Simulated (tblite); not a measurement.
# IPEA1-xTB run of C2H5NO (N-methylformamide)

Aim: the vertical ionisation energy of C2H5NO (N-methylformamide) at IPEA1-xTB, from 2 runs. 

Program for the calculation: tblite 0.8.0.

16 further runs of the same task are left out: 16 set aside as unsound or not needed.

## Step 1: The molecule

The species is C2H5NO (9 atoms), meant as a singlet with charge 0. SMILES: `CNC=O`. The coordinates come from a PBE0-D4/def2-TZVP relaxation. This is one conformer, not always the lowest.

Bond lengths: C1–N2 1.441 Å, N2–C3 1.351 Å, C3–O4 1.209 Å, C1–H5 1.093 Å, C1–H6 1.093 Å, C1–H7 1.089 Å, N2–H8 1.005 Å, C3–H9 1.106 Å. Some angles: C1–N2–C3 122.9°, N2–C3–O4 125.5°, C1–N2–H8 119.4°, C3–N2–H8 117.6°, N2–C1–H5 111.3°, N2–C1–H6 111.3°, N2–C1–H7 107.5°, N2–C3–H9 112.0°, O4–C3–H9 122.5°, H5–C1–H6 108.9°.

## Step 2: Energy and forces at IPEA1-xTB

script.py reads:

```python
# IPEA1-xTB energy and gradient
import json
import numpy as np
from tblite.interface import Calculator

symbols = ["C", "N", "C", "O", "H", "H", "H", "H", "H"]
numbers = np.array([6, 7, 6, 8, 1, 1, 1, 1, 1])
positions = np.array([
    [-0.320000, 0.595900, -0.882400],
    [-0.338700, -0.404500, 0.154300],
    [0.657300, -0.546900, 1.055200],
    [1.660900, 0.125800, 1.103700],
    [-0.361800, 0.139400, -1.874400],
    [-1.155500, 1.292800, -0.777800],
    [0.613100, 1.148900, -0.787900],
    [-1.123200, -1.028900, 0.223800],
    [0.456500, -1.368700, 1.768300],
]) / 0.52917721

tb = Calculator("IPEA1-xTB", numbers, positions, charge=0, uhf=0)
tb.set("verbosity", 0)
tb.set("accuracy", 0.1)
tb.add("spin-polarization", 1.0)
res = tb.singlepoint()

print(f"Energy: {res.get('energy') * 2625.4996:.8f} kJ/mol")
eps = np.atleast_2d(res.get("orbital-energies")) * 27.211386
occ = np.atleast_2d(res.get("orbital-occupations"))
filled = occ.sum(axis=0) if eps.shape[0] == 1 else occ[0]
homo = np.nonzero(filled > 0.5)[0].max()
print(f"HOMO {eps[0, homo]:.4f} eV")
if homo + 1 < eps.shape[1]:
    print(f"LUMO {eps[0, homo + 1]:.4f} eV, gap {eps[0, homo + 1] - eps[0, homo]:.4f} eV")
mu = res.get("dipole") * 2.541746
print(f"dipole: {np.linalg.norm(mu):.4f} D, components " + " ".join(f"{c:.4f}" for c in mu))
q = res.get("charges")
g = res.get("gradient")
print("atom     charge      dE/dx        dE/dy        dE/dz   (Eh/bohr)")
for i, s in enumerate(symbols):
    print(f"{s:<2}{i + 1:<3} {q[i]:9.4f} {g[i, 0]:12.7f} {g[i, 1]:12.7f} {g[i, 2]:12.7f}")
print(f"gradient norm {np.linalg.norm(g):.6f} Eh/bohr")
out = {k: np.asarray(res.get(k)).tolist() for k in ("energy", "gradient", "charges", "dipole", "orbital-energies", "orbital-occupations")}
out.update(symbols=symbols, positions=(positions * 0.529177210903).tolist())
json.dump(out, open("results.json", "w"))
```

Launch:

```
$ python script.py
```

Log:

```text
Energy: -42479.60333664 kJ/mol
HOMO -11.5080 eV
LUMO -6.5422 eV, gap 4.9658 eV
dipole: 4.7923 D, components -4.2547 -1.5492 -1.5696
atom     charge      dE/dx        dE/dy        dE/dz   (Eh/bohr)
C 1      0.0066   -0.0028147   -0.0008353   -0.0012167
N 2     -0.2301   -0.0082969    0.0005574   -0.0068975
C 3      0.1817    0.0030682   -0.0011174    0.0034672
O 4     -0.3562   -0.0025531   -0.0019400    0.0001346
H 5      0.0477    0.0008762    0.0013065   -0.0005984
H 6      0.0476    0.0009452    0.0012927   -0.0007261
H 7      0.0511    0.0000745   -0.0008484    0.0009841
H 8      0.1973    0.0065370    0.0018590    0.0029285
H 9      0.0543    0.0021637   -0.0002746    0.0019242
gradient norm 0.015187 Eh/bohr
```

It took 0.21 s on 1 thread of Intel Xeon at 2.70GHz, shared host.

## Step 3: The doublet cation at the same level

run.py reads:

```python
import json
import numpy as np
from tblite.interface import Calculator

symbols = ["C", "N", "C", "O", "H", "H", "H", "H", "H"]
numbers = np.array([6, 7, 6, 8, 1, 1, 1, 1, 1])
positions = np.array([  # bohr
    [-0.604712, 1.126088, -1.667494],
    [-0.640050, -0.764394, 0.291585],
    [1.242117, -1.033491, 1.994039],
    [3.138646, 0.237728, 2.085691],
    [-0.683703, 0.263428, -3.542103],
    [-2.183579, 2.443038, -1.469829],
    [1.158591, 2.171106, -1.488915],
    [-2.122540, -1.944339, 0.422921],
    [0.862660, -2.586468, 3.341603],
])

xtb = Calculator("IPEA1-xTB", numbers, positions, charge=1, uhf=1)
xtb.set("accuracy", 0.1)
xtb.add("spin-polarization", 1.0)
res = xtb.singlepoint()

print(f"total energy: {res.get('energy') * 27.211386:.8f} eV")
eps = np.atleast_2d(res.get("orbital-energies")) * 27.211386
occ = np.atleast_2d(res.get("orbital-occupations"))
filled = occ.sum(axis=0) if eps.shape[0] == 1 else occ[0]
homo = np.nonzero(filled > 0.5)[0].max()
print(f"HOMO {eps[0, homo]:.4f} eV")
if homo + 1 < eps.shape[1]:
    print(f"LUMO {eps[0, homo + 1]:.4f} eV, gap {eps[0, homo + 1] - eps[0, homo]:.4f} eV")
mu = res.get("dipole") * 2.541746
print(f"|mu|: {np.linalg.norm(mu):.4f} D, components " + " ".join(f"{c:.4f}" for c in mu))
q = res.get("charges")
g = res.get("gradient")
print("atom     charge      dE/dx        dE/dy        dE/dz   (Eh/bohr)")
for i, s in enumerate(symbols):
    print(f"{s:<2}{i + 1:<3} {q[i]:9.4f} {g[i, 0]:12.7f} {g[i, 1]:12.7f} {g[i, 2]:12.7f}")
print(f"gradient norm {np.linalg.norm(g):.6f} Eh/bohr")
out = {k: np.asarray(res.get(k)).tolist() for k in ("energy", "gradient", "charges", "dipole", "orbital-energies", "orbital-occupations")}
out.update(symbols=symbols, positions=(positions * 0.529177210903).tolist())
json.dump(out, open("results.json", "w"))
```

Launch:

```
$ python run.py
```

Log:

```text
------------------------------------------------------------
  cycle        total energy    energy error   density error
------------------------------------------------------------
      1     -15.36630393066  -1.5581295E+01   3.5061459E-01
      2     -15.43362188538  -6.7317955E-02   2.3487961E-01
      3     -15.50005853326  -6.6436648E-02   1.8009173E-01
      4     -15.55876237383  -5.8703841E-02   1.1148453E-01
      5     -15.63060499595  -7.1842622E-02   4.6429182E-02
      6     -15.63685098604  -6.2459901E-03   1.1483491E-02
      7     -15.63012103091   6.7299551E-03   4.0249684E-02
      8     -15.63676093485  -6.6399039E-03   1.1858582E-02
      9     -15.63670267754   5.8257310E-05   1.2840351E-02
     10     -15.63682422701  -1.2154947E-04   1.1834103E-02
     11     -15.63730981577  -4.8558877E-04   5.7823688E-03
     12     -15.63746366732  -1.5385155E-04   4.4769542E-04
     13     -15.63746408745  -4.2013474E-07   3.2783587E-04
     14     -15.63746452965  -4.4219160E-07   1.4150410E-04
     15     -15.63746460039  -7.0748012E-08   6.1470510E-05
     16     -15.63746461430  -1.3903696E-08   2.6396265E-05
     17     -15.63746461717  -2.8700953E-09   6.2345204E-06
     18     -15.63746461734  -1.7584156E-10   1.0474288E-06
------------------------------------------------------------

 total:                                   0.009 sec
total energy: -425.51708576 eV
HOMO -18.2305 eV
LUMO -12.3623 eV, gap 5.8682 eV
|mu|: 3.6547 D, components -3.0056 -2.0751 -0.1298
atom     charge      dE/dx        dE/dy        dE/dz   (Eh/bohr)
C 1      0.0337   -0.0162906    0.0100535   -0.0230371
N 2     -0.0613   -0.0071304   -0.0227582    0.0197660
C 3      0.2467   -0.0081492   -0.0067054    0.0009237
O 4     -0.1269    0.0111547    0.0087225   -0.0006752
H 5      0.1591    0.0070054    0.0033966   -0.0006566
H 6      0.1593    0.0054120    0.0047923    0.0011360
H 7      0.1143   -0.0001004   -0.0015277    0.0012444
H 8      0.2816    0.0099733    0.0060180    0.0011402
H 9      0.1935   -0.0018749   -0.0019916    0.0001586
gradient norm 0.049323 Eh/bohr
```

It took 0.19 s on 1 thread of Intel Xeon at 2.70GHz, shared host.

## Step 4: Outcome

Level: IPEA1-xTB.

| quantity | value |
| --- | --- |
| singlet C2H5NO: total energy | -16.17963 Eh |
| singlet C2H5NO: dipole moment | 4.79 D |
| singlet C2H5NO: HOMO energy | -11.51 eV |
| singlet C2H5NO: LUMO energy | -6.54 eV |
| singlet C2H5NO: HOMO–LUMO gap | 4.97 eV |
| singlet C2H5NO: largest force on an atom | 0.556 eV/Å |
| doublet cation: total energy | -15.63746 Eh |
| doublet cation: HOMO energy (as the program lists it) | -18.23 eV |
| doublet cation: LUMO energy (as the program lists it) | -12.36 eV |
| doublet cation: largest force on an atom | 1.593 eV/Å |
| vertical ionisation energy (to the doublet cation) | 14.753 eV |

**Reading.** Removing an electron at fixed nuclei costs 14.75 eV (340 kcal/mol). The largest force (singlet C2H5NO) is 0.56 eV/Å: the shape isn't a stationary point for this species at this level. No empirical shift is applied, and without it xTB methods put this difference several eV too high. Mulliken charges (singlet C2H5NO) run from -0.36 on O4 to +0.20 on H8.
